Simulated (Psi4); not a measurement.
# C2H4Si (Si(CCH)H3) at HF/STO-3G

Aim: the vertical electron affinity of C2H4Si (Si(CCH)H3) at HF/STO-3G, from 2 runs. 

The results are computed with Psi4 1.11.

1 further run of the same task is left out (set aside as unsound or not needed).

## (1) The molecule

The species is C2H4Si (7 atoms), meant as a singlet with charge 0. As SMILES, `[H][Si]([H])([H])C#C`. Geometry: relaxed at GFN2-xTB.

Bond lengths: Si1–C2 1.848 Å, C2–C3 1.202 Å, C3–H4 1.052 Å, Si1–H5 1.465 Å, Si1–H6 1.464 Å, Si1–H7 1.465 Å. Angles: Si1–C2–C3 179.3°, C2–Si1–H5 108.0°, C2–Si1–H6 108.2°, C2–Si1–H7 108.1°, C2–C3–H4 179.9°, H5–Si1–H6 110.8°, H5–Si1–H7 110.8°, H6–Si1–H7 110.8°.

## (2) Energy and gradient at HF/STO-3G

job.py reads:

```python
import psi4

psi4.set_memory(1600000000)
psi4.set_num_threads(1)
psi4.set_output_file('output.dat', False)

m = psi4.geometry("""
Si    -0.00247554     0.00582036    -2.06178569
C     -0.01691305     0.00257003     1.43105180
C      0.00000000    -0.00899510     3.70267268
H      0.01181079    -0.01757445     5.69145824
H      2.63395696     0.01436192    -2.90571848
H     -1.32050282     2.27993567    -2.92760151
H     -1.30585744    -2.27613732    -2.93009595
units bohr
symmetry c1
no_reorient
no_com
""")

psi4.set_options({
    'puream': True,
    'e_convergence': 1e-09,
    'd_convergence': 1e-08,
    'scf_type': 'pk',
})

e, wfn = psi4.gradient("scf/STO-3G", return_wfn=True)
psi4.oeprop(wfn, "LOWDIN_CHARGES", "WIBERG_LOWDIN_INDICES", "QUADRUPOLE")
print('gradient / Eh bohr^-1')
print(e.np.round(6))
print(f'energy = {wfn.energy():.10f} Eh')
for k, v in sorted(psi4.core.scalar_variables().items()):
    print(f'{k:45s} {v:18.10f}')
```

Command:

```
$ python job.py
```

output.dat:

```text
[...]
  Running in c1 symmetry.
[...]
  Nuclear repulsion =   82.929912510301094
[...]
  Multiplicity = 1
[...]
  Nalpha       = 15
  Nbeta        = 15
[...]
    Number of basis functions: 23
[...]
   @RHF iter   1:  -362.65189672580419   -2.51809e+00   3.60941e-03 DIIS/ADIIS
[...]
   @RHF iter  10:  -362.65736095979020   -2.27374e-13   4.44822e-09 DIIS
[...]
    Orbital Energies [Eh]
    ---------------------
    Doubly Occupied:
       1A    -68.010188     2A    -10.966264     3A    -10.935935
       4A     -5.988069     5A     -4.013646     6A     -4.013643
       7A     -4.013533     8A     -0.929566     9A     -0.726567
      10A     -0.640469    11A     -0.466289    12A     -0.450135
      13A     -0.450091    14A     -0.321134    15A     -0.321107
[...]
  @RHF Final Energy:  -362.65736095979020
   => Energetics <=
    Nuclear Repulsion Energy =             82.9299125103010937
    One-Electron Energy =                -666.6812742793200641
    Two-Electron Energy =                 221.0940008092288167
    Total Energy =                       -362.6573609597901964
[...]
  -Total Gradient:
     Atom            X                  Y                   Z
    ------   -----------------  -----------------  -----------------
       1        0.000035254007     0.000000670933    -0.001441172762
       2       -0.001227465664     0.000623277579    -0.064202256175
       3        0.000983683134    -0.000599710643     0.094410311629
       4       -0.000034046483     0.000053612241    -0.013825441105
       5        0.022527062967     0.000056858266    -0.004843224145
       6       -0.011194068987     0.019246366311    -0.005022540127
       7       -0.011090418973    -0.019381074688    -0.005075677311
[...]
 Multipole Moments:
 ------------------------------------------------------------------------------------
     Multipole            Electronic (a.u.)      Nuclear  (a.u.)        Total (a.u.)
 ------------------------------------------------------------------------------------
 L = 1.  Multiply by 2.5417464519 to convert [e a0] to [Debye]
 Dipole X            :          0.1195327           -0.1167284            0.0028043
 Dipole Y            :         -0.0437738            0.0435204           -0.0002534
 Dipole Z            :          0.8585477           -1.1346105           -0.2760628
 Magnitude           :                                                    0.2760771
 L = 2.  Multiply by 1.3450342976 to convert [e a0^2] to [Debye ang]
 Quadrupole XX       :        -28.7019232           10.3886622          -18.3132610
 Quadrupole XY       :          0.0013176           -0.0011920            0.0001256
[...]
```

On the terminal:

```text
Memory set to   1.490 GiB by Python driver.
  Threads set to 1 by Python driver.
gradient / Eh bohr^-1
[[ 3.5000e-05  1.0000e-06 -1.4410e-03]
 [-1.2270e-03  6.2300e-04 -6.4202e-02]
 [ 9.8400e-04 -6.0000e-04  9.4410e-02]
 [-3.4000e-05  5.4000e-05 -1.3825e-02]
 [ 2.2527e-02  5.7000e-05 -4.8430e-03]
 [-1.1194e-02  1.9246e-02 -5.0230e-03]
 [-1.1090e-02 -1.9381e-02 -5.0760e-03]]
energy = -362.6573609598 Eh
CURRENT ENERGY                                   -362.6573609598
CURRENT REFERENCE ENERGY                         -362.6573609598
DD SOLVATION ENERGY                                 0.0000000000
HF KINETIC ENERGY                                 358.1151295024
HF POTENTIAL ENERGY                              -720.7724904622
HF TOTAL ENERGY                                  -362.6573609598
HF VIRIAL RATIO                                     2.0126837184
NUCLEAR REPULSION ENERGY                           82.9299125103
ONE-ELECTRON ENERGY                              -666.6812742793
PCM POLARIZATION ENERGY                             0.0000000000
PE ENERGY                                           0.0000000000
SCF ITERATION ENERGY                             -362.6573609598
SCF ITERATIONS                                     10.0000000000
SCF TOTAL ENERGY                                 -362.6573609598
TWO-ELECTRON ENERGY                               221.0940008092
```

Run time: 1.4 s. Hardware: 1 thread of Intel Xeon 6975P-C (Granite Rapids), shared host; peak memory 0.18 GiB.

## (3) The doublet anion: a single-point energy at UHF/STO-3G

c2h4si.xyz reads:

```xyz
7
C2H4Si
Si    -0.001310     0.003080    -1.091050
C     -0.008950     0.001360     0.757280
C      0.000000    -0.004760     1.959370
H      0.006250    -0.009300     3.011790
H      1.393830     0.007600    -1.537640
H     -0.698780     1.206490    -1.549220
H     -0.691030    -1.204480    -1.550540
```

run.py reads:

```python
import numpy as np
from ase.calculators.psi4 import Psi4
from ase.io import read

mol = read('c2h4si.xyz')
calc = Psi4(atoms=mol, method='scf', basis='STO-3G', memory='1600MB', num_threads=1, charge=-1, multiplicity=2, label='c2h4si', reference='uhf')
calc.psi4.set_options({'puream': True, 'e_convergence': 1e-09, 'd_convergence': 1e-08, 'scf_type': 'pk', 'maxiter': 200})
mol.calc = calc

print(f'energy: {mol.get_potential_energy():.6f} eV')
```

Command:

```
$ python run.py
```

c2h4si.dat:

```text
[...]
  Running in c1 symmetry.
[...]
  Nuclear repulsion =   82.929912490938520
[...]
  Multiplicity = 2
[...]
  Nalpha       = 16
  Nbeta        = 15
[...]
    Number of basis functions: 23
[...]
   @UHF iter   1:  -362.26185564078327   -2.12805e+00   9.10205e-03 ADIIS/DIIS
[...]
   @UHF iter  56:  -362.30314432718558   -3.69482e-12   2.04888e-09 DIIS
[...]
   @S^2 Observed:                7.647186825E-01
[...]
    Orbital Energies [Eh]
    ---------------------
    Alpha Occupied:
       1A    -67.740376     2A    -10.507240     3A    -10.482305
       4A     -5.723051     5A     -3.749924     6A     -3.749084
       7A     -3.747175     8A     -0.579504     9A     -0.475464
      10A     -0.328317    11A     -0.236934    12A     -0.232685
      13A     -0.149974    14A     -0.061202    15A      0.031717
      16A      0.319180
    Alpha Virtual:
      17A      0.702690    18A      0.713283    19A      0.787924
      20A      0.814593    21A      0.885359    22A      1.014017
      23A      1.835648
[...]
  @UHF Final Energy:  -362.30314432718558
   => Energetics <=
    Nuclear Repulsion Energy =             82.9299124909385199
    One-Electron Energy =                -675.6384287149433021
    Two-Electron Energy =                 230.4053718968192186
    Total Energy =                       -362.3031443271855778
  UHF NO Occupations:
  HONO-2 :   14  A 1.9977631
  HONO-1 :   15  A 1.9961975
[...]
 Multipole Moments:
 ------------------------------------------------------------------------------------
     Multipole            Electronic (a.u.)      Nuclear  (a.u.)        Total (a.u.)
 ------------------------------------------------------------------------------------
 L = 1.  Multiply by 2.5417464519 to convert [e a0] to [Debye]
 Dipole X            :          0.0195020            0.0186028            0.0381048
 Dipole Y            :         -0.0215649           -0.0027185           -0.0242834
 Dipole Z            :         -0.1118661           -1.5771907           -1.6890568
 Magnitude           :                                                    1.6896610
[...]
```

The script printed:

```text
Memory set to   1.490 GiB by Python driver.
  Threads set to 1 by Python driver.

  Memory set to   1.490 GiB by Python driver.
  Threads set to 1 by Python driver.
energy: -9858.770718 eV
```

Wall time 1.9 s (1 thread of Intel Xeon 6975P-C (Granite Rapids), shared host); peak memory 0.19 GiB.

## (4) Summary of results

Level: HF/STO-3G.

| quantity | value |
| --- | --- |
| singlet C2H4Si: total energy | -362.65736 Eh |
| singlet C2H4Si: dipole moment | 0.70 D |
| singlet C2H4Si: HOMO energy | -8.74 eV |
| singlet C2H4Si: LUMO energy | 10.52 eV |
| singlet C2H4Si: HOMO–LUMO gap | 19.25 eV |
| singlet C2H4Si: largest force on an atom | 4.855 eV/Å |
| doublet anion: total energy | -362.30314 Eh |
| doublet anion: HOMO energy (highest over α and β) | 8.69 eV |
| doublet anion: LUMO energy (lowest over α and β) | 19.12 eV |
| doublet anion: ⟨S²⟩ | 0.765 |
| vertical electron affinity (to the doublet anion) | -9.639 eV |

What this shows: The anion lies 9.64 eV (930 kJ/mol) above the neutral: the electron isn't bound at this level, and such a value depends on the basis. Without diffuse functions anions come out too high. Hartree–Fock misses the correlation that binds many anions. The largest force (singlet C2H4Si) is 4.86 eV/Å: the shape isn't a stationary point for this species at this level. In a minimal basis such a difference can be off by several eV, whatever the method. The HOMO (doublet anion) lies at positive energy, 8.69 eV: the electron is unbound at this level or held by a compact basis; values depend on the basis.
